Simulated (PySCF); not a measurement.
# AlH2Cl (SMILES [H][Al]([H])[Cl]): HF/LANL08 (density fitting with cc-pvtz-jkfit, core potential)

Aim: the vertical ionisation energy of AlH2Cl at HF/LANL08 (density fitting with cc-pvtz-jkfit, core potential), from 2 runs. 

The results are computed with PySCF 2.14.0.

8 further runs of the same task are left out: 2 for a faulty analytic Hessian, 3 that didn't finish, 3 set aside as unsound or not needed.

**1. The structure to begin with**

The species is AlH2Cl (4 atoms), meant as a singlet with charge 0. As SMILES, `[H][Al]([H])[Cl]`. The shape comes from GFN2-xTB, which is rough for such elements, and wasn't checked as a minimum.

Bond lengths: Al1–Cl4 2.014 Å, Al1–H2 1.538 Å, Al1–H3 1.538 Å. Angles: H2–Al1–Cl4 121.9°, H3–Al1–Cl4 121.9°, H2–Al1–H3 116.1°.

**2. Energy and gradient at HF/LANL08 (density fitting with cc-pvtz-jkfit, core potential)**

The input, run.py:

```python
from pyscf import gto

mol = gto.M(
    atom='''
Al     0.049780     0.082930    -0.002200
H      1.587020     0.109500     0.013310
H     -0.651090     1.451440    -0.019500
Cl    -0.985710    -1.643880     0.008400
''',
    max_memory=1860,
    ecp={'Al': 'lanl08', 'Cl': 'lanl08'},
    verbose=4,
    basis={'default': 'lanl08', 'H': '6-311g**'},
    charge=0,
    spin=0,
)

mf = mol.RHF()
mf = mf.density_fit(auxbasis='cc-pvtz-jkfit')
mf.kernel()

etot = mf.e_tot
print(f'total energy: {etot:.8f} hartree')
grad = mf.nuc_grad_method().kernel()
```

Command:

```
$ OMP_NUM_THREADS=1 python run.py
```

What it wrote:

```text
PySCF version 2.14.0

[INPUT] num. atoms = 4
[INPUT] num. electrons = 12
[INPUT] charge = 0
[INPUT] spin (= nelec alpha-beta = 2S) = 0
[INPUT] symmetry False subgroup None
[INPUT] Mole.unit = angstrom
[INPUT] Symbol           X                Y                Z      unit          X                Y                Z       unit  Magmom
[INPUT]  1 Al     0.049780000000   0.082930000000  -0.002200000000 AA    0.094070566481   0.156714987510  -0.004157397474 Bohr   0.0
[INPUT]  2 H      1.587020000000   0.109500000000   0.013310000000 AA    2.999033154207   0.206925010640   0.025152254718 Bohr   0.0
[INPUT]  3 H     -0.651090000000   1.451440000000  -0.019500000000 AA   -1.230381782443   2.742824086239  -0.036849659429 Bohr   0.0
[INPUT]  4 Cl    -0.985710000000  -1.643880000000   0.008400000000 AA   -1.862721938245  -3.106482981650   0.015873699446 Bohr   0.0

nuclear repulsion = 10.1663129464855
number of shells = 20
number of NR pGTOs = 40
number of NR cGTOs = 36
basis = {'default': 'lanl08', 'H': '6-311g**'}
ecp = {'Al': 'lanl08', 'Cl': 'lanl08'}

******** <class 'pyscf.df.df_jk.DFRHF'> ********
method = DFRHF
initial guess = minao
damping factor = 0
level_shift factor = 0
DIIS = <class 'pyscf.scf.diis.CDIIS'>
diis_start_cycle = 1
diis_space = 8
diis_damp = 0
SCF conv_tol = 1e-09
SCF conv_tol_grad = None
SCF max_cycles = 50
direct_scf = False
Set gradient conv threshold to 3.16228e-05
Initial guess from minao.
******** <class 'pyscf.df.df.DF'> ********
auxbasis = cc-pvtz-jkfit
init E= -5.82068680739674
  HOMO = -0.351775135811335  LUMO = -0.0117878100113988  gap/eV = 9.25153
cycle= 1 E= -17.7953038545059  delta_E=  -12  |g|= 0.576  |ddm|= 2.59
  HOMO = -0.435312174214275  LUMO = 0.0185894658103634  gap/eV = 12.35129
cycle= 2 E= -17.8167268674819  delta_E= -0.0214  |g|= 0.0457  |ddm|= 0.36
  HOMO = -0.432963607759088  LUMO = 0.0331382128317788  gap/eV = 12.68328
cycle= 3 E= -17.817481252551  delta_E= -0.000754  |g|= 0.0128  |ddm|= 0.0881
  HOMO = -0.431845373724635  LUMO = 0.0329552429956634  gap/eV = 12.64787
cycle= 4 E= -17.8175471988024  delta_E= -6.59e-05  |g|= 0.00287  |ddm|= 0.0199
  HOMO = -0.431974642972928  LUMO = 0.0331258593810915  gap/eV = 12.65603
cycle= 5 E= -17.8175534000654  delta_E= -6.2e-06  |g|= 0.000207  |ddm|= 0.00974
  HOMO = -0.431993231466243  LUMO = 0.0331190562443193  gap/eV = 12.65635
cycle= 6 E= -17.8175534404942  delta_E= -4.04e-08  |g|= 3.66e-05  |ddm|= 0.000835
  HOMO = -0.431992392849472  LUMO = 0.0331226747774935  gap/eV = 12.65643
cycle= 7 E= -17.8175534419062  delta_E= -1.41e-09  |g|= 6.33e-06  |ddm|= 0.000132
  HOMO = -0.431992419282918  LUMO = 0.0331223424246705  gap/eV = 12.65642
cycle= 8 E= -17.8175534419446  delta_E= -3.84e-11  |g|= 6.97e-07  |ddm|= 1.78e-05
  HOMO = -0.43199234293583  LUMO = 0.0331223710386916  gap/eV = 12.65642
Extra cycle  E= -17.817553441945  delta_E= -4.05e-13  |g|= 2.71e-07  |ddm|= 1.93e-06
converged SCF energy = -17.817553441945
total energy: -17.81755344 hartree

******** <class 'pyscf.df.grad.rhf.Gradients'> for <class 'pyscf.df.df_jk.DFRHF'> ********
unit = Eh/Bohr
--------------- DFRHF gradients ---------------
         x                y                z
0 Al    -0.0385248767    -0.0642967471     0.0001502306
1 H    -0.0058607882     0.0060398612    -0.0000239259
2 H     0.0080743050    -0.0022983290     0.0001802259
3 Cl     0.0363113598     0.0605552148    -0.0003065306
----------------------------------------------
```

Run time: 1.1 s. Hardware: 1 thread of Intel Xeon Platinum 8375C at 2.90GHz (Ice Lake), shared host; peak memory 0.13 GiB.

**3. The doublet cation, same level**

The input, job.py:

```python
from pyscf import gto

mol = gto.M(
    atom='''
Al     0.049780     0.082930    -0.002200
H      1.587020     0.109500     0.013310
H     -0.651090     1.451440    -0.019500
Cl    -0.985710    -1.643880     0.008400
''',
    max_memory=1860,
    ecp={'Al': 'lanl08', 'Cl': 'lanl08'},
    spin=1,
    charge=1,
    verbose=4,
    basis={'default': 'lanl08', 'H': '6-311g**'},
)

mf = mol.UHF()
mf = mf.density_fit(auxbasis='cc-pvtz-jkfit')
mf.kernel()
if not mf.converged:
    mf = mf.newton().run(mf.mo_coeff, mf.mo_occ)

etot = mf.e_tot
print('E = %.10f Eh' % etot)
grad = mf.nuc_grad_method().kernel()
```

Command:

```
$ OMP_NUM_THREADS=1 python job.py
```

What it wrote:

```text
PySCF version 2.14.0

[INPUT] num. atoms = 4
[INPUT] num. electrons = 11
[INPUT] charge = 1
[INPUT] spin (= nelec alpha-beta = 2S) = 1
[INPUT] symmetry False subgroup None
[INPUT] Mole.unit = angstrom
[INPUT] Symbol           X                Y                Z      unit          X                Y                Z       unit  Magmom
[INPUT]  1 Al     0.049780000000   0.082930000000  -0.002200000000 AA    0.094070566481   0.156714987510  -0.004157397474 Bohr   0.0
[INPUT]  2 H      1.587020000000   0.109500000000   0.013310000000 AA    2.999033154207   0.206925010640   0.025152254718 Bohr   0.0
[INPUT]  3 H     -0.651090000000   1.451440000000  -0.019500000000 AA   -1.230381782443   2.742824086239  -0.036849659429 Bohr   0.0
[INPUT]  4 Cl    -0.985710000000  -1.643880000000   0.008400000000 AA   -1.862721938245  -3.106482981650   0.015873699446 Bohr   0.0

[... 77 lines left out ...]
converged SCF energy = -17.4153207428468  <S^2> = 0.82392603  2S+1 = 2.072608
[... 2 lines left out ...]
******** <class 'pyscf.df.grad.uhf.Gradients'> for <class 'pyscf.df.df_jk.DFUHF'> ********
unit = Eh/Bohr
--------------- DFUHF gradients ---------------
         x                y                z
0 Al     0.0034565184     0.0057830302     0.0000306738
1 H    -0.0332353724    -0.0099937100    -0.0002130004
2 H     0.0068488808    -0.0340185089     0.0003745162
3 Cl     0.0229299732     0.0382291886    -0.0001921896
----------------------------------------------
```

Wall time 1.2 s (1 thread of Intel Xeon Platinum 8375C at 2.90GHz (Ice Lake), shared host); peak memory 0.14 GiB.

**4. What came out**

At HF/LANL08 (density fitting with cc-pvtz-jkfit, core potential):

| quantity | value |
| --- | --- |
| singlet AlH2Cl: total energy | -17.81755 Eh |
| singlet AlH2Cl: dipole moment | 1.90 D |
| singlet AlH2Cl: HOMO energy | -11.76 eV |
| singlet AlH2Cl: LUMO energy | 0.90 eV |
| singlet AlH2Cl: HOMO–LUMO gap | 12.66 eV |
| singlet AlH2Cl: largest force on an atom | 3.854 eV/Å |
| doublet cation: total energy | -17.41532 Eh |
| doublet cation: HOMO energy (highest over α and β) | -18.42 eV |
| doublet cation: LUMO energy (lowest over α and β) | -10.10 eV |
| doublet cation: ⟨S²⟩ | 0.824 |
| doublet cation: largest force on an atom | 2.292 eV/Å |
| vertical ionisation energy (to the doublet cation) | 10.945 eV |

What this shows: Removing an electron at fixed nuclei costs 10.95 eV (252 kcal/mol). The largest force (singlet AlH2Cl) is 3.85 eV/Å: the shape isn't a stationary point for this species at this level. −ε(HOMO) before ionisation, 11.76 eV, is 0.81 eV above this ionisation energy. Mulliken charges (singlet AlH2Cl) run from -0.49 on Cl4 to +1.18 on Al1; they depend strongly on the basis. Mulliken charges (doublet cation) run from -0.25 on Cl4 to +1.14 on Al1.
